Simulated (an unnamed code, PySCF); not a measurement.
Pulling on the Li1–F2 bond in LiF (multiplicity 1 held). Energies count from the point at 1.562 Å.


Restricted levels (R-, RO-) in cc, def2 and unpolarised 6-31G sets keep to the state of the molecule at rest. U- levels take the lowest unrestricted solution at each point, which mixes spins at long bonds. Left out are points that failed, MP2 points that dive below the minimum, coupled-cluster points behind a jump of the amplitudes or a sharp parting from full CI or MRCI, small-basis points behind a change of solution, and semi-empirical points at long bonds. Curves can end on different states.

Correlated levels freeze the cores. Rows in 3-21G, 6-31G* carry no dispersion term and start afresh at each structure (6-31G* with six Cartesian d functions).

Programs: unnamed code (Gaussian basis) for Hartree–Fock, density functionals and correlated methods; PySCF for 3-21G rows, 6-31G* rows. Each number belongs to the level named beside it.

Energies in kcal/mol.

```tsv
R (Å)	R-HF/3-21G	R-HF/aug-cc-pVTZ	U-PBE/aug-cc-pVTZ	R-B3LYP/6-31G*	R-B3LYP/aug-cc-pVTZ	U-SCS-MP2/aug-cc-pVTZ
1.249	32.9	33.7	35.1	37.3	34.0	37.7
1.405	3.8	6.2	7.2	6.4	6.6	8.1
1.562	0.0	0.0	0.0	0.0	0.0	0.0
1.718	6.5	3.5	2.3	4.6	2.9	2.0
1.874	17.1	11.3	8.8	13.4	10.0	8.4
2.108	35.3	25.4	21.3	29.1	23.2	21.1
2.342	54.1	39.4	33.9	45.0	36.4	34.1
2.733	83.9	59.8	52.6	68.9	55.8	[?]
3.123	108.6	76.0	67.4	88.2	71.5	[?]
3.592	129.7	91.0	80.0	104.9	85.8	133.7
4.216	147.5	105.7	89.8	118.9	99.1	136.5
4.997	162.9	118.6	96.4	129.0	109.3	137.2
6.247	left out	132.2	101.6	left out	118.2	137.4
```

### Question
Complete the blanks.

### Answer

- 2.733, U-SCS-MP2/aug-cc-pVTZ: 53.7
- 3.123, U-SCS-MP2/aug-cc-pVTZ: 69.9

Doubts at one or more of the structures used: a restricted determinant that unrestricted orbitals would lower (R-HF/3-21G, R-HF/aug-cc-pVTZ, R-B3LYP/6-31G*, R-B3LYP/aug-cc-pVTZ); a spin-contaminated determinant (U-PBE/aug-cc-pVTZ, U-SCS-MP2/aug-cc-pVTZ).

The unnamed code is a quantum-chemistry and plane-wave program.
